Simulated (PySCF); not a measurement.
Structure problem from calculated spectra and properties.

Formula: C5H8.

- Dipole: 0.21 D [PBE0/pcSseg-1]
- Couplings: largest of the computed one-bond spin–spin couplings (means over like bonds): 13C–1H +167.4 (×2), 13C–1H +135.2 (×2), 13C–1H +135.1 (×4), 13C–13C +77.4, 13C–13C +40.0 (×2), 13C–13C +33.8 (×2) Hz [B3LYP/pcJ-1, spin–dipole term left out]
- 13C NMR: chemical shifts (computed TMS as zero) by class: 137.9 (2 C), 37.0 (2 C), 24.7 (1 C) ppm [GIAO PBE0/pcSseg-1]
- 1H NMR: chemical shifts (computed TMS as zero) by class: 5.93 (2 H), 2.52 (4 H), 1.89 (2 H) ppm [GIAO PBE0/pcSseg-1]
- Rotational structure: rotational constants A, B, C: 7.397, 7.342, 3.987 GHz [GFN2-xTB]

The electronic properties come from PySCF, for the isolated species, density fitting. Levels stand in brackets. The structure is a single GFN2-xTB conformer in the gas phase; no vibrational or solvent corrections. NMR values are class means; diastereotopic atoms form classes of their own.

**Question.** Propose a structure and show how it fits.

**Answer.** Numbering: `[CH:1]1=[CH:2][CH2:3][CH2:4][CH2:5]1`. Its formula, C5H8, gives 2 degrees of unsaturation: 1 ring and 1 π bond in the structure found. 5 carbons fall into 3 classes; from least to most shielded: alkene CH carbon [C1/C2] (137.9 ppm, 2 C), allylic carbon [C3/C5] (37.0 ppm, 2 C), ring CH2 carbon [C4] (24.7 ppm). Hydrogen classes from least to most shielded: 2 H on 2 alkene CH carbons, C1/C2 (5.93 ppm), 4 H on 2 allylic carbons, C3/C5 (2.52 ppm), 2 H on a ring CH2 carbon, C4 (1.89 ppm). The couplings run between: +167.4 Hz, alkene CH carbon [C1] and its hydrogen (with 1 like pair); +135.2 Hz, ring CH2 carbon [C4] and its hydrogen (with 1 like pair); +135.1 Hz, allylic carbon [C3] and its hydrogen (with 3 like pairs); +77.4 Hz, alkene CH carbon [C1] and alkene CH carbon [C2]; +40.0 Hz, alkene CH carbon [C1] and allylic carbon [C5] (with 1 like pair); +33.8 Hz, allylic carbon [C3] and ring CH2 carbon [C4] (with 1 like pair). The optimised geometry has point group Cs and is an asymmetric top. Structure: cyclopentene, `C1=CCCC1`. Computed isomers that give other values at the same levels: `CC1=C[C@@H]1C` (13C chemical shifts (computed TMS as zero) by class: 136.4 (1 C), 116.7 (1 C), 25.1 (1 C), 17.7 (1 C), 14.0 (1 C) ppm); `CC#CCC` (rotational constant A: 20.231 GHz; this holds for the one conformer computed); `C=C/C=C/C` (13C chemical shifts (computed TMS as zero) by class: 145.7 (1 C), 140.3 (1 C), 139.2 (1 C), 121.4 (1 C), 22.5 (1 C) ppm). The assignments are read from this structure; whether some other isomer fits the data as well wasn't checked.

Cost: 5 timed runs behind this (inputs of 13 atoms) needed 9.1 to 20 s of wall time each (median 14 s), on one thread (processor not recorded). For example: PBE0/pcSseg-1 NMR shielding (3 runs), 9.1 to 14 s each; B3LYP/pcJ-1 indirect spin-spin coupling, 20 s. The times give a sense of scale, and aren't a controlled comparison.
